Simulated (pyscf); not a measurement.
**1,1-elimination: `[F][C]([F])([SiH2])[O][SiH3]` [doublet] → `[F][C][F]` [singlet] + `[SiH2][O][SiH3]` [doublet]**

Gas phase, doublet surface, charge 0. Bonds broken: C2–Si4, C2–O5. Bonds formed: Si4–O5. Structures and frequencies: ωB97X-D3(BJ)/def2-SVP in PySCF.

Transition state (Å):

```xyz
11

F      1.7525    -1.1050     0.6521
C      1.1394    -0.4739     1.6160
F      1.9796     0.3739     2.1207
Si    -1.0249    -0.2676     1.7803
O     -0.0573     0.6880     0.6531
Si    -0.2239     1.1884    -0.9468
H     -2.3295     0.5061     1.6639
H     -1.2874    -1.6007     1.1491
H      1.1086     1.6713    -1.3960
H     -0.6674     0.0428    -1.7889
H     -1.2242     2.2867    -1.0127
```

One imaginary mode, 194i cm⁻¹; descent along it reached the two sides named.

```csv
bond,change,reactant side (Å),saddle,product side
C2–Si4,breaks,1.932,2.180,3.2
C2–O5,breaks,1.356,1.926,2.7
Si4–O5,forms,2.7,1.766,1.670
```

Electronic energies relative to the reactant's lowest minimum found (kcal/mol):

| level | barrier | reaction energy | reverse barrier |
|---|---|---|---|
| ωB97X-D3(BJ)/def2-TZVP | 35.9 | +29.5 | 6.3 |
| PBE/def2-TZVP | 32.8 | +31.6 | 1.2 |
| r²SCAN/def2-TZVP | 33.6 | +32.7 | 0.9 |
| B3LYP-D3(BJ)/def2-TZVP | 34.2 | +28.2 | 5.9 |
| PBE0-D3(BJ)/def2-TZVP | 36.5 | +34.5 | 2.0 |
| M06-2X/def2-TZVP | 36.5 | +30.8 | 5.6 |
| ωB97M-D3(BJ)/def2-TZVP | 34.4 | +26.8 | 7.5 |
| HF/def2-TZVP | 39.8 | +17.4 | 22.4 |

With ωB97M-D3(BJ)/def2-TZVP energies and thermal terms (ideal gas, 1 atm, RRHO with modes under 100 cm⁻¹ raised to 100, one conformer, R ln 2 for chiral ones without a mode under 150 cm⁻¹), in kcal/mol:

```json
[
 {"T (K)": "298", "ΔH‡": "33.0", "ΔG‡": "32.7", "ΔH": "+24.6", "ΔG": "+11.6"},
 {"T (K)": "600", "ΔH‡": "32.6", "ΔG‡": "32.6", "ΔH": "+23.8", "ΔG": "-1.4"},
 {"T (K)": "900", "ΔH‡": "32.1", "ΔG‡": "32.6", "ΔH": "+22.8", "ΔG": "-13.7"},
 {"T (K)": "1200", "ΔH‡": "31.6", "ΔG‡": "32.9", "ΔH": "+21.7", "ΔG": "-25.7"}
]
```

From the product side, F–C•(F)–SiH₂–O–SiH₃ lies, by one bond made or cut, 63.5 kcal/mol under this saddle at ωB97M-D3(BJ)/def2-TZVP. This saddle turned up in a search for another step; its sides and bond changes are read from the two ends of the descent. F–C(F)(SiH₂•)–O–SiH₃ lies 29.1 kcal/mol over its isomer F–C•(F)–SiH₂–O–SiH₃ (electronic energy, ωB97M-D3(BJ)/def2-TZVP). This is the saddle that the search found; another between the same sides may lie lower.
